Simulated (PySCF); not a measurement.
**Mayer bond orders and bond lengths**

C₃H₈FS (charge +1).
Numbering: `[CH3:1][S+:2]([CH3:3])[CH2:4][F:5]` (hydrogens: H6, H7, H8 on C1; H9, H10, H11 on C3; H12, H13 on C4)

Geometry (GFN2-xTB, Å), atoms numbered from 1 in this order:
```
atom  x, y, z in Å
C1    -1.037    1.177    0.592
S2     0.056    0.359   -0.594
C3     1.578    0.258    0.377
C4    -0.539   -1.385   -0.383
F5    -0.537   -1.682    0.927
H6    -0.669    2.188    0.745
H7    -1.055    0.635    1.534
H8    -2.035    1.226    0.163
H9     2.312   -0.302   -0.197
H10    1.948    1.268    0.531
H11    1.392   -0.227    1.332
H12    0.144   -2.058   -0.909
H13   -1.560   -1.457   -0.771
```

Bond orders from the PBE0/pcSseg-1 density (PySCF). One conformer (not necessarily the lowest) at the GFN2-xTB geometry, without solvent, vibrations or thermal averaging.

Question: How far do the computed orders between heavy atoms stray from the drawn ones?

Answer: The largest departure is 0.101, at S2–C4 (drawn single, 0.899).

Question: Give the Mayer order of every bond between heavy atoms, beside its length.

Answer: 
```
 bond  drawn as  length (Å)  Mayer order
C1–S2    single       1.808        0.937
S2–C3    single       1.808        0.938
S2–C4    single       1.854        0.899
C4–F5    single       1.344        0.936
```

By pair of heavy elements: C–S: lowest S2–C4 (0.899, 1.854 Å), highest S2–C3 and C1–S2 (0.938, 1.808 Å). Bonds named together lie within 0.004.

Question: And the bonds to hydrogen?

Answer: C–H: 0.92 to 0.93 (8 bonds).

Question: Sum the orders of all bonds at each heavy atom with more than one neighbour and set the sums beside the valence in the SMILES.

Answer: C1 3.724 (drawn 4), S2 2.774 (drawn 3), C3 3.725 (drawn 4), C4 3.681 (drawn 4). Orders between atoms that aren't bonded are not in these sums.

The Mayer order sums products of elements of PS (density times overlap matrix) between the two atoms' basis functions, so it depends on the basis set.

Timing: the PBE0/pcSseg-1 NMR shielding run behind this (13 atoms in its input) needed 16 s on one thread of Intel Xeon at 2.7 GHz, with a peak memory of 0.63 GiB. The host was shared, so the time is rough.
